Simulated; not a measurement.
**Molecular dynamics of C$_{2}$H$_{7}$B**

input.yaml

```yaml
crystal:
  periodic: [false, false, false]
  atoms:
    - { symbol: B, position_ang: [0.370067, 0.422536, -0.646358] }
    - { symbol: C, position_ang: [0.752336, 0.073707, 1.343375] }
    - { symbol: H, position_ang: [-0.118829, 0.544294, 1.779575] }
    - { symbol: H, position_ang: [0.673699, -1.005635, 1.355179] }
    - { symbol: H, position_ang: [1.641202, 0.380212, 1.884149] }
    - { symbol: H, position_ang: [1.28346, 0.618219, 0.193473] }
    - { symbol: C, position_ang: [-1.086838, -0.165555, -0.690229] }
    - { symbol: H, position_ang: [-1.184093, -1.143929, -0.224065] }
    - { symbol: H, position_ang: [-1.753398, 0.510274, -0.152254] }
    - { symbol: H, position_ang: [-1.453706, -0.234121, -1.708244] }
basis:
  gaussian: { orbitals: "6-31G*" }
hamiltonian:
  xc: hf
md:
  timestep: 0.5
  n_steps: 200
  ensemble: nve
  temperature: 300.0
  initial_velocities: maxwell_boltzmann
  seed: 7906
```

Command:

```bash
$ dft run input.yaml --threads 1 --pin off --max-ram 2048MiB --backend cpu --events-out ev --progress --plain --runs-dir out
```

It starts at the highest image of a converged band. Of that band: A structure lower than the last end lies on the path between it and the top, so the climb from that side starts below the end, which may itself be a saddle point or a shallow side well. Neighbouring images differ by up to 5.0 eV, so the band resolves the path poorly. A vibrational analysis at the climbing image gives one clearly imaginary mode, 1605i cm⁻¹: a first-order saddle point.

Output, in part (one step line in 3, the closing report, with atoms numbered from 0):

```
md step     0: t =     0.00 fs  T =   300.0 K  F+E_penalty+E_count = -2838.36280180 eV  E_kin = 0.310224 eV  conserved = -2838.05257781 eV  (31 SCF iters)
md step     3: t =     1.50 fs  T =   250.1 K  F+E_penalty+E_count = -2838.30977504 eV  E_kin = 0.258641 eV  conserved = -2838.05113401 eV  (24 SCF iters)
md step     6: t =     3.00 fs  T =   260.6 K  F+E_penalty+E_count = -2838.32007214 eV  E_kin = 0.269442 eV  conserved = -2838.05063048 eV  (24 SCF iters)
md step     9: t =     4.50 fs  T =   382.9 K  F+E_penalty+E_count = -2838.44915216 eV  E_kin = 0.395995 eV  conserved = -2838.05315754 eV  (24 SCF iters)
md step    12: t =     6.00 fs  T =   379.0 K  F+E_penalty+E_count = -2838.44458477 eV  E_kin = 0.391913 eV  conserved = -2838.05267196 eV  (25 SCF iters)
md step    15: t =     7.50 fs  T =   361.6 K  F+E_penalty+E_count = -2838.42347198 eV  E_kin = 0.373950 eV  conserved = -2838.04952189 eV  (24 SCF iters)
md step    18: t =     9.00 fs  T =   630.1 K  F+E_penalty+E_count = -2838.70481072 eV  E_kin = 0.651610 eV  conserved = -2838.05320095 eV  (24 SCF iters)
md step    21: t =    10.50 fs  T =   826.7 K  F+E_penalty+E_count = -2838.90889101 eV  E_kin = 0.854830 eV  conserved = -2838.05406111 eV  (24 SCF iters)
md step    24: t =    12.00 fs  T =   820.2 K  F+E_penalty+E_count = -2838.89896832 eV  E_kin = 0.848129 eV  conserved = -2838.05083958 eV  (23 SCF iters)
md step    27: t =    13.50 fs  T =   941.4 K  F+E_penalty+E_count = -2839.02454602 eV  E_kin = 0.973490 eV  conserved = -2838.05105628 eV  (24 SCF iters)
md step    30: t =    15.00 fs  T =  1192.5 K  F+E_penalty+E_count = -2839.28602703 eV  E_kin = 1.233174 eV  conserved = -2838.05285326 eV  (24 SCF iters)
md step    33: t =    16.50 fs  T =  1349.3 K  F+E_penalty+E_count = -2839.44919122 eV  E_kin = 1.395308 eV  conserved = -2838.05388328 eV  (24 SCF iters)
md step    36: t =    18.00 fs  T =  1347.9 K  F+E_penalty+E_count = -2839.44466335 eV  E_kin = 1.393869 eV  conserved = -2838.05079437 eV  (24 SCF iters)
md step    39: t =    19.50 fs  T =  1502.0 K  F+E_penalty+E_count = -2839.60596557 eV  E_kin = 1.553161 eV  conserved = -2838.05280482 eV  (23 SCF iters)
md step    42: t =    21.00 fs  T =  1620.8 K  F+E_penalty+E_count = -2839.73033068 eV  E_kin = 1.675993 eV  conserved = -2838.05433726 eV  (23 SCF iters)
md step    45: t =    22.50 fs  T =  1537.0 K  F+E_penalty+E_count = -2839.64002062 eV  E_kin = 1.589366 eV  conserved = -2838.05065489 eV  (23 SCF iters)
md step    48: t =    24.00 fs  T =  1602.0 K  F+E_penalty+E_count = -2839.70820348 eV  E_kin = 1.656592 eV  conserved = -2838.05161173 eV  (23 SCF iters)
md step    51: t =    25.50 fs  T =  1750.3 K  F+E_penalty+E_count = -2839.86305826 eV  E_kin = 1.809949 eV  conserved = -2838.05310944 eV  (23 SCF iters)
md step    54: t =    27.00 fs  T =  1783.7 K  F+E_penalty+E_count = -2839.89793519 eV  E_kin = 1.844536 eV  conserved = -2838.05339952 eV  (23 SCF iters)
md step    57: t =    28.50 fs  T =  1733.1 K  F+E_penalty+E_count = -2839.84244503 eV  E_kin = 1.792183 eV  conserved = -2838.05026188 eV  (23 SCF iters)
md step    60: t =    30.00 fs  T =  1873.4 K  F+E_penalty+E_count = -2839.99118886 eV  E_kin = 1.937297 eV  conserved = -2838.05389175 eV  (23 SCF iters)
md step    63: t =    31.50 fs  T =  1888.6 K  F+E_penalty+E_count = -2840.00619167 eV  E_kin = 1.952925 eV  conserved = -2838.05326622 eV  (23 SCF iters)
md step    66: t =    33.00 fs  T =  1781.7 K  F+E_penalty+E_count = -2839.89320776 eV  E_kin = 1.842378 eV  conserved = -2838.05082947 eV  (23 SCF iters)
md step    69: t =    34.50 fs  T =  1814.4 K  F+E_penalty+E_count = -2839.92803801 eV  E_kin = 1.876257 eV  conserved = -2838.05178066 eV  (22 SCF iters)
md step    72: t =    36.00 fs  T =  1903.3 K  F+E_penalty+E_count = -2840.02085211 eV  E_kin = 1.968177 eV  conserved = -2838.05267499 eV  (22 SCF iters)
md step    75: t =    37.50 fs  T =  1918.9 K  F+E_penalty+E_count = -2840.03734475 eV  E_kin = 1.984338 eV  conserved = -2838.05300662 eV  (25 SCF iters)
md step    78: t =    39.00 fs  T =  1876.6 K  F+E_penalty+E_count = -2839.99128375 eV  E_kin = 1.940563 eV  conserved = -2838.05072064 eV  (23 SCF iters)
md step    81: t =    40.50 fs  T =  1951.5 K  F+E_penalty+E_count = -2840.07185825 eV  E_kin = 2.018012 eV  conserved = -2838.05384590 eV  (23 SCF iters)
md step    84: t =    42.00 fs  T =  1897.3 K  F+E_penalty+E_count = -2840.01419654 eV  E_kin = 1.961955 eV  conserved = -2838.05224106 eV  (23 SCF iters)
md step    87: t =    43.50 fs  T =  1826.5 K  F+E_penalty+E_count = -2839.93989618 eV  E_kin = 1.888776 eV  conserved = -2838.05112036 eV  (23 SCF iters)
md step    90: t =    45.00 fs  T =  1878.6 K  F+E_penalty+E_count = -2839.99478476 eV  E_kin = 1.942628 eV  conserved = -2838.05215646 eV  (23 SCF iters)
md step    93: t =    46.50 fs  T =  1932.7 K  F+E_penalty+E_count = -2840.05153403 eV  E_kin = 1.998600 eV  conserved = -2838.05293446 eV  (23 SCF iters)
md step    96: t =    48.00 fs  T =  1897.1 K  F+E_penalty+E_count = -2840.01391360 eV  E_kin = 1.961771 eV  conserved = -2838.05214249 eV  (23 SCF iters)
md step    99: t =    49.50 fs  T =  1901.2 K  F+E_penalty+E_count = -2840.01710071 eV  E_kin = 1.965999 eV  conserved = -2838.05110144 eV  (23 SCF iters)
md step   102: t =    51.00 fs  T =  2003.8 K  F+E_penalty+E_count = -2840.12631401 eV  E_kin = 2.072089 eV  conserved = -2838.05422455 eV  (23 SCF iters)
md step   105: t =    52.50 fs  T =  1932.6 K  F+E_penalty+E_count = -2840.05020351 eV  E_kin = 1.998515 eV  conserved = -2838.05168898 eV  (23 SCF iters)
md step   108: t =    54.00 fs  T =  1886.3 K  F+E_penalty+E_count = -2840.00190852 eV  E_kin = 1.950552 eV  conserved = -2838.05135674 eV  (23 SCF iters)
md step   111: t =    55.50 fs  T =  1935.6 K  F+E_penalty+E_count = -2840.05375714 eV  E_kin = 2.001576 eV  conserved = -2838.05218095 eV  (22 SCF iters)
md step   114: t =    57.00 fs  T =  1974.1 K  F+E_penalty+E_count = -2840.09409591 eV  E_kin = 2.041397 eV  conserved = -2838.05269856 eV  (22 SCF iters)
md step   117: t =    58.50 fs  T =  1949.3 K  F+E_penalty+E_count = -2840.06742859 eV  E_kin = 2.015752 eV  conserved = -2838.05167705 eV  (23 SCF iters)
md step   120: t =    60.00 fs  T =  1978.3 K  F+E_penalty+E_count = -2840.09762643 eV  E_kin = 2.045732 eV  conserved = -2838.05189402 eV  (22 SCF iters)
md step   123: t =    61.50 fs  T =  2016.9 K  F+E_penalty+E_count = -2840.13929942 eV  E_kin = 2.085647 eV  conserved = -2838.05365272 eV  (23 SCF iters)
md step   126: t =    63.00 fs  T =  1925.4 K  F+E_penalty+E_count = -2840.04225983 eV  E_kin = 1.991037 eV  conserved = -2838.05122282 eV  (23 SCF iters)
md step   129: t =    64.50 fs  T =  1918.4 K  F+E_penalty+E_count = -2840.03560080 eV  E_kin = 1.983751 eV  conserved = -2838.05184980 eV  (23 SCF iters)
md step   132: t =    66.00 fs  T =  1956.3 K  F+E_penalty+E_count = -2840.07553642 eV  E_kin = 2.022923 eV  conserved = -2838.05261360 eV  (22 SCF iters)
md step   135: t =    67.50 fs  T =  1930.4 K  F+E_penalty+E_count = -2840.04867499 eV  E_kin = 1.996142 eV  conserved = -2838.05253345 eV  (23 SCF iters)
md step   138: t =    69.00 fs  T =  1879.7 K  F+E_penalty+E_count = -2839.99456008 eV  E_kin = 1.943718 eV  conserved = -2838.05084193 eV  (23 SCF iters)
md step   141: t =    70.50 fs  T =  1968.2 K  F+E_penalty+E_count = -2840.08812385 eV  E_kin = 2.035323 eV  conserved = -2838.05280068 eV  (26 SCF iters)
md step   144: t =    72.00 fs  T =  2004.9 K  F+E_penalty+E_count = -2840.12652369 eV  E_kin = 2.073230 eV  conserved = -2838.05329392 eV  (23 SCF iters)
md step   147: t =    73.50 fs  T =  1925.5 K  F+E_penalty+E_count = -2840.04223423 eV  E_kin = 1.991112 eV  conserved = -2838.05112217 eV  (23 SCF iters)
md step   150: t =    75.00 fs  T =  1936.3 K  F+E_penalty+E_count = -2840.05446928 eV  E_kin = 2.002324 eV  conserved = -2838.05214562 eV  (23 SCF iters)
md step   153: t =    76.50 fs  T =  1954.5 K  F+E_penalty+E_count = -2840.07370843 eV  E_kin = 2.021158 eV  conserved = -2838.05255042 eV  (23 SCF iters)
md step   156: t =    78.00 fs  T =  1917.6 K  F+E_penalty+E_count = -2840.03487584 eV  E_kin = 1.982940 eV  conserved = -2838.05193611 eV  (23 SCF iters)
md step   159: t =    79.50 fs  T =  1915.5 K  F+E_penalty+E_count = -2840.03166093 eV  E_kin = 1.980743 eV  conserved = -2838.05091805 eV  (23 SCF iters)
md step   162: t =    81.00 fs  T =  2020.9 K  F+E_penalty+E_count = -2840.14317120 eV  E_kin = 2.089764 eV  conserved = -2838.05340723 eV  (23 SCF iters)
md step   165: t =    82.50 fs  T =  2008.5 K  F+E_penalty+E_count = -2840.12938736 eV  E_kin = 2.076933 eV  conserved = -2838.05245402 eV  (23 SCF iters)
md step   168: t =    84.00 fs  T =  1958.3 K  F+E_penalty+E_count = -2840.07627783 eV  E_kin = 2.025061 eV  conserved = -2838.05121644 eV  (23 SCF iters)
md step   171: t =    85.50 fs  T =  2001.8 K  F+E_penalty+E_count = -2840.12264863 eV  E_kin = 2.069986 eV  conserved = -2838.05266288 eV  (22 SCF iters)
md step   174: t =    87.00 fs  T =  1990.7 K  F+E_penalty+E_count = -2840.11132976 eV  E_kin = 2.058579 eV  conserved = -2838.05275082 eV  (22 SCF iters)
md step   177: t =    88.50 fs  T =  1907.0 K  F+E_penalty+E_count = -2840.02345106 eV  E_kin = 1.972037 eV  conserved = -2838.05141379 eV  (23 SCF iters)
md step   180: t =    90.00 fs  T =  1917.9 K  F+E_penalty+E_count = -2840.03439938 eV  E_kin = 1.983259 eV  conserved = -2838.05114085 eV  (23 SCF iters)
md step   183: t =    91.50 fs  T =  2021.7 K  F+E_penalty+E_count = -2840.14445623 eV  E_kin = 2.090641 eV  conserved = -2838.05381529 eV  (23 SCF iters)
md step   186: t =    93.00 fs  T =  1970.9 K  F+E_penalty+E_count = -2840.09001057 eV  E_kin = 2.038053 eV  conserved = -2838.05195731 eV  (25 SCF iters)
md step   189: t =    94.50 fs  T =  1922.3 K  F+E_penalty+E_count = -2840.03923664 eV  E_kin = 1.987794 eV  conserved = -2838.05144239 eV  (23 SCF iters)
md step   192: t =    96.00 fs  T =  1949.7 K  F+E_penalty+E_count = -2840.06888291 eV  E_kin = 2.016100 eV  conserved = -2838.05278286 eV  (23 SCF iters)
md step   195: t =    97.50 fs  T =  1908.5 K  F+E_penalty+E_count = -2840.02604462 eV  E_kin = 1.973539 eV  conserved = -2838.05250585 eV  (23 SCF iters)
md step   198: t =    99.00 fs  T =  1833.4 K  F+E_penalty+E_count = -2839.94670308 eV  E_kin = 1.895903 eV  conserved = -2838.05080052 eV  (23 SCF iters)
md step   200: t =   100.00 fs  T =  1862.7 K  F+E_penalty+E_count = -2839.97715287 eV  E_kin = 1.926214 eV  conserved = -2838.05093894 eV  (25 SCF iters)
Total energy: -2839.97715287 eV, -104.3672353625 hartree
Atom 0 at    -1.259832     0.395687    -3.211963 Å, force    -0.053251    -0.242023     0.817598 eV/Å
Atom 1 at     1.558741    -0.269627     3.924736 Å, force    -0.861055     0.723244    -2.952146 eV/Å
Atom 2 at     1.589597     0.799322     3.615510 Å, force    -0.439014    -0.744874     0.653186 eV/Å
Atom 3 at     2.101683    -0.764206     3.071405 Å, force    -1.058683    -0.060758     1.117871 eV/Å
Atom 4 at     0.508534    -0.620590     4.097304 Å, force     1.260193     0.319587    -0.577659 eV/Å
Atom 5 at     2.112171    -0.392255     4.789611 Å, force     1.098490    -0.237150     1.758565 eV/Å
Atom 6 at    -0.863535     0.205098    -1.676829 Å, force     1.631879     0.268736    -0.806829 eV/Å
Atom 7 at     0.206377    -0.162571    -1.707644 Å, force    -1.105775     0.215571     0.086212 eV/Å
Atom 8 at    -0.798463     1.193226    -1.221696 Å, force    -0.085327     0.149176    -0.009232 eV/Å
Atom 9 at    -1.421858    -0.421202    -1.005249 Å, force    -0.387455    -0.391510    -0.087565 eV/Å
Dipole moment:     0.116782    -0.055224     0.472466 e Å
```

The run went to its last step. The conserved energy stayed within 0.31 meV per atom of its start (net change 0.16 meV per atom), so the integration is sound. The system heated up, since it started high on the potential surface and ran downhill. A run of 0.1 ps of so small a system gives no equilibrium averages. The orbitals stay closed-shell, which can raise the energy where a bond breaks towards radicals; this wasn't checked here.

The step under study would form C2–H6 and break B1–C2, B1–H6. These pairs go: C2–H6 1.38 → 1.03 Å, B1–C2 2.06 → 7.70 Å, B1–H6 1.26 → 8.72 Å. In the last frame they stand as after the step (other bonds may differ from the relaxed reactants and products). It ends as CH3B + CH4. Pairs count as bonded within 1.25 times the sum of covalent radii (0.12 Å more for H–H).

Last frame:

```xyz
10
Properties=species:S:1:pos:R:3
B -1.260 0.396 -3.212
C 1.559 -0.270 3.925
H 1.590 0.799 3.615
H 2.102 -0.764 3.071
H 0.508 -0.621 4.097
H 2.112 -0.392 4.790
C -0.864 0.205 -1.677
H 0.206 -0.163 -1.708
H -0.798 1.193 -1.222
H -1.422 -0.421 -1.005
```

Run time: 91 s on 1 thread of Intel(R) Xeon(R) 6975P-C (Granite Rapids), on a shared host, peak memory 0.12 GiB.
